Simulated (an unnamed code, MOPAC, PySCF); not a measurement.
Dimer: CH4 (SMILES C) (first 5 atoms) with C2H4 (SMILES C=C); geometry from B3LYP-D3(BJ)/def2-TZVP, rigid monomers moved along the line of their centres of mass till C1···H10 is 2.75 Å.
(charge 0, multiplicity 1):
```
atom    x (Å)    y (Å)    z (Å)
----  -------  -------  -------
C     -0.0239   0.0088  -0.1042
H     -0.3670   1.0058  -0.3776
H      0.8961   0.0877   0.4735
H     -0.7879  -0.4864   0.4934
H      0.1627  -0.5701  -1.0077
C      0.2351  -0.6304   3.4191
C     -0.2018   0.6181   3.3487
H      0.4120  -1.1196   4.3693
H      0.4342  -1.2140   2.5286
H     -0.3779   1.1059   2.3980
H     -0.4009   1.2026   4.2388
```

```
level                                                     interaction energy (kcal/mol)  minus MP2/CBS(aug-cc-pVDZ, aug-cc-pVTZ) + ΔCCSD(T)/aug-cc-pVDZ  cost
--------------------------------------------------------  -----------------------------  --------------------------------------------------------------  ----
AM1                                                                               -0.16                                                            0.52     -
PM6                                                                               -0.09                                                            0.59     -
PM7                                                                               -0.54                                                            0.14     -
HF/3-21G (no counterpoise)                                                         0.99                                                            1.67     -
HF/aug-cc-pVDZ                                                                     1.66                                                            2.34     -
PBE-D4/def2-TZVPPD                                                                -0.66                                                            0.02    ×1
r2SCAN-D3(BJ)/def2-TZVPPD                                                         -0.58                                                            0.10    ×2
B3LYP/6-31G*                                                                       1.08                                                            1.76     -
B3LYP/6-31G* (no counterpoise)                                                     0.57                                                            1.25     -
B3LYP-D3(BJ)/def2-TZVPPD                                                          -0.57                                                            0.11    ×2
B3LYP-D4/def2-TZVPPD                                                              -0.39                                                            0.29    ×2
PBE0/def2-TZVPPD                                                                   0.34                                                            1.02    ×2
PBE0-D4/def2-TZVPPD                                                               -0.57                                                            0.11    ×2
MP2/6-31G* (no counterpoise)                                                       0.03                                                            0.71     -
MP2/aug-cc-pVDZ                                                                   -0.25                                                            0.43     -
SCS-MP2/aug-cc-pVDZ                                                                0.21                                                            0.89     -
SCS-MP2/aug-cc-pVTZ                                                               -0.06                                                            0.62     -
CCSD/aug-cc-pVDZ                                                                   0.02                                                            0.70     -
CCSD(T)/aug-cc-pVDZ                                                               -0.23                                                            0.45    ×6
MP2/CBS(aug-cc-pVDZ, aug-cc-pVTZ) + ΔCCSD(T)/aug-cc-pVDZ                          -0.68                                                            0.00    ×8
```

 The comparison column counts from a level with limits of its own.

The rows run from -0.68 (MP2/CBS(aug-cc-pVDZ, aug-cc-pVTZ) + ΔCCSD(T)/aug-cc-pVDZ) to 1.66 kcal/mol (HF/aug-cc-pVDZ). In aug-cc-pVDZ the value moves HF 1.66, MP2 -0.25, CCSD 0.02, CCSD(T) -0.23, a shift of -1.89 from HF to CCSD(T). The dispersion term adds -0.91 in PBE0-D4.

Interaction energies are E(AB) − E(A) − E(B) at the monomers' geometry in the complex; basis-set methods are counterpoise corrected. Rows marked so take none.

Correlated levels freeze the cores. CBS(a, b) extrapolates the correlation energy as X⁻³ and adds the Hartree–Fock energy of set b. Rows in 3-21G, 6-31G* carry no dispersion term and start afresh at each structure (6-31G* with six Cartesian d functions). MP2/6-31G* freezes PySCF's default core. The state that AM1, PM6, PM7 reach isn't checked; PM7 holds dispersion and hydrogen-bond terms.

Programs: unnamed code (Gaussian orbitals); MOPAC for AM1, PM6, PM7 (differences of heats of formation); PySCF for 3-21G rows, 6-31G* rows, the dispersion terms.

Costs are rough ratios of core time to PBE/def2-TZVPPD (about 6 s over the structures, on one shared machine); a dash marks a level with no comparable run of its own.

The unnamed code is an electronic-structure program.
